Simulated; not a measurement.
## Which method gave which barrier?

Saddle point of C3H4O2, closed shell (C₃H₄O₂ (C=CC(=O)O) → C₃H₄O₂ (C=CC(=O)O); bonds formed: H1–O6; bonds broken: H1–O2), PBE0-D4/def2-TZVP structure:

| atom | x (Å) | y (Å) | z (Å) |
| --- | --- | --- | --- |
| H1 | -0.4020 | -2.2064 | 0.7127 |
| O2 | -1.1793 | -1.2800 | 1.1691 |
| C3 | -0.3248 | -0.7489 | 0.3936 |
| C4 | -0.2670 | 0.6767 | 0.0952 |
| C5 | 0.6510 | 1.1661 | -0.7292 |
| O6 | 0.4556 | -1.6383 | -0.0716 |
| H7 | -1.0099 | 1.2964 | 0.5820 |
| H8 | 1.3771 | 0.5098 | -1.1961 |
| H9 | 0.6992 | 2.2246 | -0.9558 |

Computed with an electronic-structure code (basis: def2-TZVPP, with def2-QZVPP for the basis limit); correlated methods freeze the cores. Extrapolation: Hartree–Fock as exp(−7.88 √X), correlation as X^−2.97. Four methods, as single points on the PBE0-D4 structures, gave these electronic barriers from the start structure: 25.95, 32.39, 34.90, 47.35 kcal/mol.

(1) The methods were, in alphabetical order, CCSD(T), HF, r2SCAN-D4, SPW92. Which gave which? (A judgement: the text doesn't fix the answer.)

T1 diagnostic: at most 0.020. The restricted Hartree–Fock reference is unstable towards an unrestricted one at one or more of these structures.

Results:

(1) Computed: SPW92 25.95; r2SCAN-D4 32.39; CCSD(T) 34.90; HF 47.35 kcal/mol. For comparison, CCSD(T) at an estimated basis limit (MP2 extrapolated from triple and quadruple zeta, plus CCSD(T) − MP2 in triple zeta) gives 34.89 kcal/mol.

For scale, one of the runs: CCSD(T)/def2-TZVPP, 211 basis functions, launched by `dft run in.yaml --threads 4 --pin off --events-out ev --progress --plain --max-ram 9574MiB`. The run took 61 s on 4 CPU threads of an Arm Neoverse V2 (shared host), with 3.2 GiB of host memory at its peak.
